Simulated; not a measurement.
# Molecular dynamics of H3N2P

The input (input.yaml):

```yaml
crystal:
  periodic: [false, false, false]
  atoms:
    - { symbol: "N", position_ang: [-0.744255, -0.372991, -3.233653] }
    - { symbol: "N", position_ang: [0.225908, 0.276368, -3.542736] }
    - { symbol: P, position_ang: [-0.037852, 0.317287, 2.495127] }
    - { symbol: H, position_ang: [1.193396, -0.492268, 2.617509] }
    - { symbol: H, position_ang: [-0.710487, -0.677083, 3.250936] }
    - { symbol: H, position_ang: [0.38683, 1.127142, 3.636223] }
basis:
  gaussian: { orbitals: STO-3G }
hamiltonian:
  xc: pbe
md:
  timestep: 4.0
  n_steps: 120
  ensemble: nve_milne
  temperature: 1000.0
  initial_velocities: maxwell_boltzmann
  seed: 618026
scf:
  lower_state_search: "off"
```

Run as:

```bash
$ dft run input.yaml --threads 1 --pin off --max-ram 2048MiB --backend cpu --events-out ev --progress --plain --runs-dir out
```

It goes on from the last frame of an earlier run, with new velocities.

Output, in part (one step line in 3, the closing report, with atoms numbered from 0):

```
md step     0: t =     0.00 fs  T =  1000.0 K  F+E_penalty+E_count = -12164.33201222 eV  E_kin = 0.517040 eV  conserved = -12163.81497222 eV  (12 SCF iters)
md step     3: t =    12.00 fs  T =  6179.0 K  F+E_penalty+E_count = -12156.09390429 eV  E_kin = 3.194770 eV  conserved = -12152.89913459 eV  (29 SCF iters)
md step     6: t =    24.00 fs  T = 20105.0 K  F+E_penalty+E_count = -12146.24723881 eV  E_kin = 10.395097 eV  conserved = -12135.85214162 eV  (34 SCF iters)
md step     9: t =    36.00 fs  T = 13133.8 K  F+E_penalty+E_count = -12140.41267480 eV  E_kin = 6.790681 eV  conserved = -12133.62199417 eV  (59 SCF iters)
md step    12: t =    48.00 fs  T =  2188.9 K  F+E_penalty+E_count = -12149.55790171 eV  E_kin = 1.131769 eV  conserved = -12148.42613275 eV  (61 SCF iters)
md step    15: t =    60.00 fs  T = 1860950330.2 K  F+E_penalty+E_count = -12127.97118470 eV  E_kin = 962185.750765 eV  conserved = 950057.77957994 eV  (167 SCF iters)
md step    18: t =    72.00 fs  T = 1293283684.5 K  F+E_penalty+E_count = -12127.95481290 eV  E_kin = 668679.390732 eV  conserved = 656551.43591888 eV  (430 SCF iters)
md step    21: t =    84.00 fs  T = 1293283860.6 K  F+E_penalty+E_count = -12127.95388462 eV  E_kin = 668679.481742 eV  conserved = 656551.52785771 eV  (233 SCF iters)
md step    24: t =    96.00 fs  T = 1293283852.0 K  F+E_penalty+E_count = -12127.95339117 eV  E_kin = 668679.477295 eV  conserved = 656551.52390341 eV  (46 SCF iters)
md step    27: t =   108.00 fs  T = 1293283846.6 K  F+E_penalty+E_count = -12127.95314017 eV  E_kin = 668679.474506 eV  conserved = 656551.52136569 eV  (46 SCF iters)
md step    30: t =   120.00 fs  T = 1293283842.7 K  F+E_penalty+E_count = -12127.95300171 eV  E_kin = 668679.472520 eV  conserved = 656551.51951814 eV  (16 SCF iters)
md step    33: t =   132.00 fs  T = 1293283839.8 K  F+E_penalty+E_count = -12127.95292040 eV  E_kin = 668679.470994 eV  conserved = 656551.51807398 eV  (16 SCF iters)
md step    36: t =   144.00 fs  T = 1293283837.4 K  F+E_penalty+E_count = -12127.95287062 eV  E_kin = 668679.469763 eV  conserved = 656551.51689270 eV  (16 SCF iters)
md step    39: t =   156.00 fs  T = 1293283835.4 K  F+E_penalty+E_count = -12127.95283939 eV  E_kin = 668679.468735 eV  conserved = 656551.51589558 eV  (16 SCF iters)
md step    42: t =   168.00 fs  T = 1293283833.7 K  F+E_penalty+E_count = -12127.95281962 eV  E_kin = 668679.467854 eV  conserved = 656551.51503429 eV  (11 SCF iters)
md step    45: t =   180.00 fs  T = 1293283832.2 K  F+E_penalty+E_count = -12127.95280717 eV  E_kin = 668679.467084 eV  conserved = 656551.51427714 eV  (11 SCF iters)
md step    48: t =   192.00 fs  T = 1293283830.9 K  F+E_penalty+E_count = -12127.95279955 eV  E_kin = 668679.466402 eV  conserved = 656551.51360223 eV  (11 SCF iters)
md step    51: t =   204.00 fs  T = 1293283829.7 K  F+E_penalty+E_count = -12127.95279518 eV  E_kin = 668679.465789 eV  conserved = 656551.51299384 eV  (11 SCF iters)
md step    54: t =   216.00 fs  T = 1293283828.6 K  F+E_penalty+E_count = -12127.95279303 eV  E_kin = 668679.465233 eV  conserved = 656551.51244033 eV  (11 SCF iters)
md step    57: t =   228.00 fs  T = 1293283827.7 K  F+E_penalty+E_count = -12127.95279242 eV  E_kin = 668679.464725 eV  conserved = 656551.51193282 eV  (11 SCF iters)
md step    60: t =   240.00 fs  T = 1293283826.7 K  F+E_penalty+E_count = -12127.95279288 eV  E_kin = 668679.464257 eV  conserved = 656551.51146441 eV  (11 SCF iters)
md step    63: t =   252.00 fs  T = 1293283825.9 K  F+E_penalty+E_count = -12127.95279407 eV  E_kin = 668679.463824 eV  conserved = 656551.51102962 eV  (15 SCF iters)
md step    66: t =   264.00 fs  T = 1293283825.1 K  F+E_penalty+E_count = -12127.95279579 eV  E_kin = 668679.463420 eV  conserved = 656551.51062403 eV  (9 SCF iters)
md step    69: t =   276.00 fs  T = 1293283824.4 K  F+E_penalty+E_count = -12127.95279785 eV  E_kin = 668679.463042 eV  conserved = 656551.51024405 eV  (9 SCF iters)
md step    72: t =   288.00 fs  T = 1293283823.7 K  F+E_penalty+E_count = -12127.95280016 eV  E_kin = 668679.462687 eV  conserved = 656551.50988669 eV  (8 SCF iters)
md step    75: t =   300.00 fs  T = 1293283823.1 K  F+E_penalty+E_count = -12127.95280261 eV  E_kin = 668679.462352 eV  conserved = 656551.50954945 eV  (8 SCF iters)
md step    78: t =   312.00 fs  T = 1293283822.4 K  F+E_penalty+E_count = -12127.95280515 eV  E_kin = 668679.462035 eV  conserved = 656551.50923021 eV  (15 SCF iters)
md step    81: t =   324.00 fs  T = 1293283821.9 K  F+E_penalty+E_count = -12127.95280773 eV  E_kin = 668679.461735 eV  conserved = 656551.50892720 eV  (9 SCF iters)
md step    84: t =   336.00 fs  T = 1293283821.3 K  F+E_penalty+E_count = -12127.95281033 eV  E_kin = 668679.461449 eV  conserved = 656551.50863885 eV  (9 SCF iters)
md step    87: t =   348.00 fs  T = 1293283820.8 K  F+E_penalty+E_count = -12127.95281291 eV  E_kin = 668679.461177 eV  conserved = 656551.50836384 eV  (15 SCF iters)
md step    90: t =   360.00 fs  T = 1293283820.3 K  F+E_penalty+E_count = -12127.95281547 eV  E_kin = 668679.460916 eV  conserved = 656551.50810100 eV  (8 SCF iters)
md step    93: t =   372.00 fs  T = 1293283819.8 K  F+E_penalty+E_count = -12127.95281798 eV  E_kin = 668679.460667 eV  conserved = 656551.50784931 eV  (9 SCF iters)
md step    96: t =   384.00 fs  T = 1293283819.3 K  F+E_penalty+E_count = -12127.95282044 eV  E_kin = 668679.460428 eV  conserved = 656551.50760788 eV  (8 SCF iters)
md step    99: t =   396.00 fs  T = 1293283818.9 K  F+E_penalty+E_count = -12127.95282284 eV  E_kin = 668679.460199 eV  conserved = 656551.50737592 eV  (8 SCF iters)
md step   102: t =   408.00 fs  T = 1293283818.5 K  F+E_penalty+E_count = -12127.95282518 eV  E_kin = 668679.459978 eV  conserved = 656551.50715272 eV  (8 SCF iters)
md step   105: t =   420.00 fs  T = 1293283818.1 K  F+E_penalty+E_count = -12127.95282745 eV  E_kin = 668679.459765 eV  conserved = 656551.50693764 eV  (9 SCF iters)
md step   108: t =   432.00 fs  T = 1293283817.7 K  F+E_penalty+E_count = -12127.95282966 eV  E_kin = 668679.459560 eV  conserved = 656551.50673012 eV  (8 SCF iters)
md step   111: t =   444.00 fs  T = 1293283817.3 K  F+E_penalty+E_count = -12127.95283181 eV  E_kin = 668679.459361 eV  conserved = 656551.50652966 eV  (7 SCF iters)
md step   114: t =   456.00 fs  T = 1293283816.9 K  F+E_penalty+E_count = -12127.95283389 eV  E_kin = 668679.459170 eV  conserved = 656551.50633580 eV  (8 SCF iters)
md step   117: t =   468.00 fs  T = 1293283816.5 K  F+E_penalty+E_count = -12127.95283591 eV  E_kin = 668679.458984 eV  conserved = 656551.50614811 eV  (7 SCF iters)
md step   120: t =   480.00 fs  T = 1293283816.2 K  F+E_penalty+E_count = -12127.95283787 eV  E_kin = 668679.458804 eV  conserved = 656551.50596622 eV  (7 SCF iters)
Total energy: -12127.95288339 eV, -445.6940478429 hartree
Atom 0 at  -192.855295  -110.532179   440.195586 Å, force    -0.000000    -0.000000     0.000000 eV/Å
Atom 1 at   196.440175   113.500266  -443.536220 Å, force     0.000000     0.000000    -0.000000 eV/Å
Atom 2 at -1176.386261  -356.339206    70.229900 Å, force     0.000000     0.000000     0.000000 eV/Å
Atom 3 at 36090.891022 10880.966927 -2216.764017 Å, force    -0.000000    -0.000000     0.000000 eV/Å
Atom 4 at   -36.706742   -27.968625    57.292343 Å, force    -0.000001    -0.000002     0.000000 eV/Å
Atom 5 at    36.429247    63.691558    39.883732 Å, force     0.000001     0.000002    -0.000000 eV/Å
Dipole moment: -1938.904492  -586.603681   114.170673 e Å
```

All steps were run. The conserved energy changed by up to 1.6e+08 meV per atom, so the integration failed: the time step of 4 fs is too long for the fastest motions that this run met, and the later frames carry no physical meaning.

Parted: N1–N2 1.21 → 991.32 Å, P3–H4 1.48 → 38991.76 Å, P3–H5 1.42 → 1186.11 Å, P3–H6 1.46 → 1283.85 Å. It ends as H + H + H + N + N + P. Pairs count as bonded within 1.25 times the sum of covalent radii (0.12 Å more for H–H).

Last frame:

```xyz
6
Properties=species:S:1:pos:R:3
N -192.855 -110.532 440.196
N 196.440 113.500 -443.536
P -1176.386 -356.339 70.230
H 36090.891 10880.967 -2216.764
H -36.707 -27.969 57.292
H 36.429 63.692 39.884
```

Run time: 43 s on 1 thread of Arm Neoverse V2, with other jobs on the host, peak memory 0.18 GiB.
